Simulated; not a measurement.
Geometry (Å), basis def2-TZVP:
```xyz
2

P      1.02733    -0.02782     0.03557
P     -1.01471     0.03631    -0.02848
```

Output of a run of the program:

```
Functional definition: B3LYP
integrals: 0.01 GiB planned
564 factors; their error is unknown
mean field: 0.22 GiB planned
mean field evaluation 1: about -18575.0724 eV, gradient 7.7e0 eV
mean field evaluation 2: about -18575.2669 eV, gradient 6.1e0 eV
mean field evaluation 4: about -18575.4706 eV, gradient 1.9e-1 eV
mean field evaluation 8: about -18575.4840 eV, gradient 1.1e-3 eV
mean field evaluation 16: about -18575.8603 eV, gradient 2.2e0 eV
mean field evaluation 32: about -18575.9241 eV, gradient 3.9e0 eV
mean field -18576.05730918 eV, -682.6575148085 hartree, gradient 1.3e-5 eV, S^2 2.009037; 6 other end points of the search recorded, 0 dependent functions left out
the calculation of the forces begins
reference -18576.05748869 eV, -682.6575214055 hartree; 16, 14 occupied and 58, 60 virtual orbitals, 564 factors
relax step   1: F+E_penalty+E_count = -18576.14799910 eV  Δ(F+E_penalty+E_count) = +0.000e0 eV  max|allowed force component| = 5.609e-1 eV/Å  Δτ_max = 0.0000 Å  (185 SCF iters, accepted)
these checks for a lower state are left out or cut short: starts, cluster_reference, orbital_swaps, neighbouring_geometries, increment
integrals: 0.01 GiB planned
564 factors; their error is unknown
mean field: 0.22 GiB planned
mean field evaluation 64: about -18576.0463 eV, gradient 9.4e-1 eV
mean field -18576.06433993 eV, -682.6577731840 hartree, gradient 3.1e-5 eV, S^2 2.009012; 0 other end points of the search recorded, 0 dependent functions left out
the calculation of the forces begins
reference -18576.06451974 eV, -682.6577797917 hartree; 16, 14 occupied and 58, 60 virtual orbitals, 564 factors
relax step   2: F+E_penalty+E_count = -18576.15492961 eV  Δ(F+E_penalty+E_count) = -6.931e-3 eV  max|allowed force component| = 1.031e-1 eV/Å  Δτ_max = 0.0156 Å  (32 SCF iters, accepted)
these checks for a lower state are left out or cut short: starts, cluster_reference, orbital_swaps, neighbouring_geometries, increment
integrals: 0.01 GiB planned
564 factors; their error is unknown
mean field: 0.22 GiB planned
mean field -18576.06458834 eV, -682.6577823127 hartree, gradient 6.0e-6 eV, S^2 2.009016; 0 other end points of the search recorded, 0 dependent functions left out
the calculation of the forces begins
reference -18576.06476811 eV, -682.6577889189 hartree; 16, 14 occupied and 58, 60 virtual orbitals, 564 factors
relax step   3: F+E_penalty+E_count = -18576.15519358 eV  Δ(F+E_penalty+E_count) = -2.640e-4 eV  max|allowed force component| = 9.268e-3 eV/Å  Δτ_max = 0.0023 Å  (31 SCF iters, accepted)
these checks for a lower state are left out or cut short: starts, cluster_reference, orbital_swaps, neighbouring_geometries, increment
integrals: 0.01 GiB planned
564 factors; their error is unknown
mean field: 0.22 GiB planned
mean field -18576.06458893 eV, -682.6577823344 hartree, gradient 1.5e-5 eV, S^2 2.009016; 0 other end points of the search recorded, 0 dependent functions left out
the calculation of the forces begins
reference -18576.06476869 eV, -682.6577889405 hartree; 16, 14 occupied and 58, 60 virtual orbitals, 564 factors
relax step   4: F+E_penalty+E_count = -18576.15519570 eV  Δ(F+E_penalty+E_count) = -2.123e-6 eV  max|allowed force component| = 1.395e-4 eV/Å  Δτ_max = 0.0002 Å  (27 SCF iters, accepted)
integrals: 0.01 GiB planned
564 factors; their error is unknown
mean field: 0.22 GiB planned
mean field evaluation 96: about -18575.4909 eV, gradient 1.9e-5 eV
mean field -18576.06458893 eV, -682.6577823344 hartree, gradient 1.5e-5 eV, S^2 2.009016; 6 other end points of the search recorded, 0 dependent functions left out
the calculation of the forces begins
reference -18576.06476869 eV, -682.6577889405 hartree; 16, 14 occupied and 58, 60 virtual orbitals, 564 factors
Total energy: -18576.15537546 eV, -682.6611186778 hartree
Atom 0 at     1.040377    -0.028225     0.035980 Å, force     0.000140    -0.000004     0.000004 eV/Å
Atom 1 at    -1.027756     0.036724    -0.028892 Å, force    -0.000140     0.000004    -0.000004 eV/Å
Dipole moment:     0.000000     0.000000     0.000000 e Å
```

Write an input that produces this run.

The occupations (16, 14) and S² near 2 mark a triplet, an excited state of P₂, whose ground state is a closed-shell singlet. The input is not unique; one that fits is 
Input:
```yaml
crystal:
  periodic: [false, false, false]
  atoms:
    - {symbol: P, position_ang: [1.02732854, -0.02781541, 0.03557060]}
    - {symbol: P, position_ang: [-1.01470751, 0.03631435, -0.02848312]}
basis:
  gaussian:
    orbitals: def2-TZVP
hamiltonian:
  xc: b3lyp
  dispersion: d3bj
magnetization: {spin_polarized: true, initial_magnetization: 2}
relax: {f_tol: 0.002, max_steps: 150}
```
